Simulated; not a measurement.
in.yaml

```yaml
crystal:
  periodic: [false, false, false]
  atoms:
    - {symbol: Ga, position_ang: [0.000000, -0.048141, 0.045304]}
    - {symbol: H, position_ang: [0.000000, 2.587183, -4.562290]}
    - {symbol: H, position_ang: [0.000000, 0.742933, 1.428416]}
basis:
  gaussian: {orbitals: aug-cc-pVDZ}
magnetization: {spin_polarized: true, initial_magnetization: 1}
correlation: {method: ccsdt_q, electrons: outside_noble_gas}
```

```sh
$ dft run in.yaml --threads 1 --pin off --events-out ev --progress --plain --max-ram 2393MiB
```

Problem. Roughly how long does this take on 1 thread of AMD EPYC 9R45, shared host, and how much host memory?

Solution. 11 s wall and 0.22 GiB.

```
939 factors; integrals over basis functions are off by at most 2.6e-7 eV
mean field evaluation 1: about -52358.4702 eV, gradient 8.1e0 eV
mean field evaluation 2: about -52358.4706 eV, gradient 8.1e0 eV
mean field evaluation 4: about -52361.7356 eV, gradient 2.8e0 eV
mean field evaluation 8: about -52361.9251 eV, gradient 3.6e-3 eV
mean field evaluation 16: about -52361.7352 eV, gradient 2.8e0 eV
mean field evaluation 32: about -52361.9251 eV, gradient 1.8e-4 eV
mean field evaluation 64: about -52360.5565 eV, gradient 6.2e-3 eV
mean field evaluation 96: about -52361.9006 eV, gradient 3.7e-1 eV
mean field evaluation 128: about -52360.5540 eV, gradient 4.2e-1 eV
mean field evaluation 160: about -52359.6364 eV, gradient 2.5e0 eV
...
mean field -52361.92508342 eV, -1924.2652546279 hartree, gradient 1.1e-6 eV, S^2 0.750470; 18 other end points of the search recorded, 0 dependent functions left out
determinant -52361.92508342 eV, -1924.2652546279 hartree, with singles and doubles -52363.91197256 eV, -1924.3382714573 hartree
determinant -52360.55721640 eV, -1924.2149864423 hartree, with singles and doubles -52361.93376571 eV, -1924.2655736965 hartree
determinant -52360.55645152 eV, -1924.2149583334 hartree, with singles and doubles -52361.93214597 eV, -1924.2655141720 hartree
determinant -52359.90601436 eV, -1924.1910552086 hartree, with singles and doubles -52361.55261826 eV, -1924.2515667860 hartree
determinant -52359.90529111 eV, -1924.1910286297 hartree, with singles and doubles -52361.54821518 eV, -1924.2514049757 hartree
determinant -52359.90500081 eV, -1924.1910179613 hartree, with singles and doubles -52361.55074723 eV, -1924.2514980270 hartree
determinant -52359.90310955 eV, -1924.1909484590 hartree, with singles and doubles -52361.54624718 eV, -1924.2513326531 hartree
14 core orbitals not correlated: weight in the atoms' cores, before any rotation towards them, 0.999 or more for the frozen orbitals, at most 0.001 for the correlated occupied ones
reference -52361.92508342 eV, -1924.2652546279 hartree; 3, 2 occupied and 37, 38 virtual orbitals, 939 factors
second order -1.41587843 eV of doubles, -0.00000000 eV of singles
...
cycle  10  -2.00768229 eV  change    6.2e-6 eV  update   3.6e-5
cycle  11  -2.00769019 eV  change   -7.9e-6 eV  update   1.5e-5
cycle  12  -2.00769644 eV  change   -6.2e-6 eV  update   7.5e-6
cycle  13  -2.00769925 eV  change   -2.8e-6 eV  update   5.6e-6
cycle  14  -2.00769671 eV  change    2.5e-6 eV  update   4.8e-6
cycle  15  -2.00769468 eV  change    2.0e-6 eV  update   3.5e-6
cycle  16  -2.00769504 eV  change   -3.5e-7 eV  update   2.1e-6
cycle  17  -2.00769595 eV  change   -9.2e-7 eV  update   1.2e-6
cycle  18  -2.00769653 eV  change   -5.7e-7 eV  update   6.0e-7
cycle  19  -2.00769664 eV  change   -1.1e-7 eV  update   3.3e-7
perturbative correction -0.00085777 eV, -0.0000315225 hartree
Total energy: -52363.93363783 eV, -1924.3390676412 hartree
```
